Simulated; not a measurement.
# Molecular dynamics of C$_{3}$H$_{6}$S

input.yaml

```yaml
crystal:
  periodic: [false, false, false]
  atoms:
    - { symbol: C, position_ang: [-0.656794, 1.022632, 0.021784] }
    - { symbol: C, position_ang: [0.191122, -0.131197, 0.569803] }
    - { symbol: C, position_ang: [1.049864, -0.920277, -0.197192] }
    - { symbol: S, position_ang: [0.232354, -1.746534, -1.544159] }
    - { symbol: H, position_ang: [-0.826199, 0.924808, -1.053166] }
    - { symbol: H, position_ang: [-1.627918, 1.080677, 0.521931] }
    - { symbol: H, position_ang: [-0.128364, 1.967128, 0.20597] }
    - { symbol: H, position_ang: [-0.69363, -1.094876, -0.210012] }
    - { symbol: H, position_ang: [0.471439, 0.021578, 1.613981] }
    - { symbol: H, position_ang: [2.071124, -1.17514, 0.073962] }
basis:
  gaussian: { orbitals: "6-31G" }
hamiltonian:
  xc: pbe0
  dispersion: d4
md:
  timestep: 0.5
  n_steps: 200
  ensemble: nve
  temperature: 100.0
  initial_velocities: maxwell_boltzmann
  seed: 7687
```

Launched with:

```bash
$ dft run input.yaml --threads 1 --pin off --max-ram 2048MiB --backend cpu --events-out ev --progress --plain --runs-dir out
```

It starts at the highest image of a converged band. Of that band: Beside the main top the profile has a ripple of under 15 meV (maxima at images 4, 8), which may be a very shallow well or noise. Neighbouring images differ by up to 2.1 eV, so the band resolves the path poorly. A vibrational analysis at the climbing image gives one clearly imaginary mode, 1967i cm⁻¹: a first-order saddle point.

Output, in part (step lines, the closing report, with atoms numbered from 0):

```
md step     0: t =     0.00 fs  T =   100.0 K  F+E_penalty+E_count = -14031.31729310 eV  E_kin = 0.103408 eV  conserved = -14031.21388510 eV  (26 SCF iters)
md step     1: t =     0.50 fs  T =    96.0 K  F+E_penalty+E_count = -14031.31309652 eV  E_kin = 0.099286 eV  conserved = -14031.21381052 eV  (28 SCF iters)
md step     2: t =     1.00 fs  T =    85.2 K  F+E_penalty+E_count = -14031.30167807 eV  E_kin = 0.088105 eV  conserved = -14031.21357334 eV  (29 SCF iters)
md step     3: t =     1.50 fs  T =    71.1 K  F+E_penalty+E_count = -14031.28679687 eV  E_kin = 0.073548 eV  conserved = -14031.21324840 eV  (27 SCF iters)
md step     4: t =     2.00 fs  T =    58.6 K  F+E_penalty+E_count = -14031.27354198 eV  E_kin = 0.060589 eV  conserved = -14031.21295323 eV  (28 SCF iters)
md step     5: t =     2.50 fs  T =    52.0 K  F+E_penalty+E_count = -14031.26651888 eV  E_kin = 0.053721 eV  conserved = -14031.21279754 eV  (25 SCF iters)
md step     6: t =     3.00 fs  T =    53.5 K  F+E_penalty+E_count = -14031.26816488 eV  E_kin = 0.055334 eV  conserved = -14031.21283040 eV  (25 SCF iters)
md step     7: t =     3.50 fs  T =    62.8 K  F+E_penalty+E_count = -14031.27800223 eV  E_kin = 0.064988 eV  conserved = -14031.21301399 eV  (27 SCF iters)
[... lines left out ...]
Total energy: -14032.62829480 eV, -515.6895781768 hartree
Atom 0 at    -0.553413     1.004110     0.008191 Å, force    -0.823460    -0.143191     1.042806 eV/Å
Atom 1 at     0.270722     0.029057     0.801919 Å, force     0.077912     1.116269    -1.431584 eV/Å
Atom 2 at     0.933351    -0.828866     0.057893 Å, force    -0.947518    -3.456388    -1.395891 eV/Å
Atom 3 at     0.179537    -1.750523    -1.701899 Å, force     1.102187     1.241872     1.793232 eV/Å
Atom 4 at    -1.026744     0.470068    -0.810261 Å, force     0.185831    -0.056466    -0.537784 eV/Å
Atom 5 at    -1.396290     1.336583     0.597789 Å, force    -0.207755     0.817186     0.294198 eV/Å
Atom 6 at     0.063300     1.830315    -0.372823 Å, force    -0.323863    -0.060299     0.184144 eV/Å
Atom 7 at     0.525888    -3.002892    -1.182695 Å, force    -0.112301     0.488252    -0.180133 eV/Å
Atom 8 at     0.442343     0.055414     1.879857 Å, force     0.124543     0.481897    -0.227699 eV/Å
Atom 9 at     1.545819    -1.616492     0.414432 Å, force     0.924425    -0.429133     0.458711 eV/Å
Dipole moment:     0.045396    -0.004451     0.475106 e Å
```

The steps, from the saved trajectory:

```csv
time (fs),T (K),potential energy less start (eV),conserved less start (meV/atom)
0.0,100,0.000,0.00
3.0,54,0.049,0.11
6.0,142,-0.043,0.10
9.0,603,-0.518,0.14
12.0,1366,-1.310,-0.12
15.0,1851,-1.815,-0.42
18.0,1375,-1.318,0.09
21.0,1149,-1.084,0.07
24.0,1541,-1.490,-0.03
27.0,1506,-1.457,-0.29
30.0,1830,-1.795,-0.63
33.0,1672,-1.626,-0.05
36.0,1205,-1.142,0.09
39.0,1381,-1.326,-0.08
42.0,1002,-0.936,-0.23
45.0,952,-0.886,-0.54
48.0,666,-0.585,0.05
51.0,590,-0.505,0.16
54.0,1308,-1.251,-0.25
57.0,1240,-1.176,0.32
60.0,1635,-1.591,-0.39
63.0,1210,-1.147,0.05
66.0,1044,-0.975,0.10
69.0,1450,-1.397,-0.15
72.0,1436,-1.377,0.40
75.0,2084,-2.057,-0.54
78.0,1508,-1.456,0.04
81.0,1190,-1.126,0.11
84.0,1603,-1.555,-0.13
87.0,1269,-1.211,-0.26
90.0,1373,-1.324,-0.80
93.0,815,-0.738,0.07
96.0,509,-0.421,0.16
99.0,1170,-1.108,-0.19
```

All steps were run. The conserved energy stayed within 0.81 meV per atom of its start (net change -0.52 meV per atom), so the integration is sound. The system heated up, since it started high on the potential surface and ran downhill. A run of 0.1 ps of so small a system gives no equilibrium averages. The orbitals stay closed-shell, which can raise the energy where a bond breaks towards radicals; this wasn't checked here. Limits of this set-up: no polarisation functions.

The step under study would form S4–H8 and break C2–H8. These pairs go: S4–H8 1.75 → 1.40 Å, C2–H8 1.52 → 3.63 Å. In the last frame they stand as after the step (other bonds may differ from the relaxed reactants and products). These pairs come and go: their bonding changes 5 times, last at 96 of 100 fs, so the outcome isn't settled. It ends as one piece, C3H6S. Pairs count as bonded within 1.25 times the sum of covalent radii (0.12 Å more for H–H).

Last frame:

```xyz
10
Properties=species:S:1:pos:R:3
C -0.553 1.004 0.008
C 0.271 0.029 0.802
C 0.933 -0.829 0.058
S 0.179 -1.750 -1.702
H -1.027 0.470 -0.810
H -1.396 1.337 0.598
H 0.063 1.830 -0.373
H 0.526 -3.003 -1.183
H 0.442 0.055 1.880
H 1.546 -1.617 0.414
```

The run took 7.9 min on 1 thread of Arm Neoverse V1 (shared host), peak memory 0.12 GiB.
